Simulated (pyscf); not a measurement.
A first-order saddle from PySCF, ωB97X-D3(BJ)/def2-SVP:

```xyz
11

Zn    -1.9603    -0.6294     0.1940
C     -0.3755     0.4530     0.3626
C      0.3588     0.9314    -0.8789
O     -3.3797    -1.6818     0.0223
H     -0.8276     1.5609     0.9496
H      0.3175     0.1075     1.1481
H      1.1459     1.6659    -0.6368
H      0.8528     0.0888    -1.3942
H     -0.3202     1.4021    -1.6084
H     -4.2366    -1.3034     0.2426
H     -1.0124     2.4266     1.3418
```
Charge 0, spin multiplicity 2.

Surface: doublet, charge 0. Lowest wavenumbers (cm⁻¹): 1394i, 62, 103, 117, 200.

Task: Which two sides does it connect, and which bonds change?

Result: H₃C–CH₂–Zn–OH + H• ⇌ H₃C–CH•–Zn–OH + H₂, a hydrogen abstraction read from left to right: C–H broken and H–H formed. At ωB97M-D3(BJ)/def2-TZVP it lies +0.34 eV from the left side and +0.61 eV from the right (each side as separated species at their lowest structures found; all are minima but H₃C–CH₂–Zn–OH, which keeps one soft imaginary mode of 27i cm⁻¹). H₃C–CH•–Zn–OH lies 0.28 eV over its isomer [H₃C–CH₂–O–Zn]• (electronic energy, ωB97M-D3(BJ)/def2-TZVP). One saddle was located; it need not be the lowest between these sides. The angle at the transferred H is 171°. Elements up to Kr have no core potential and no relativistic terms here.
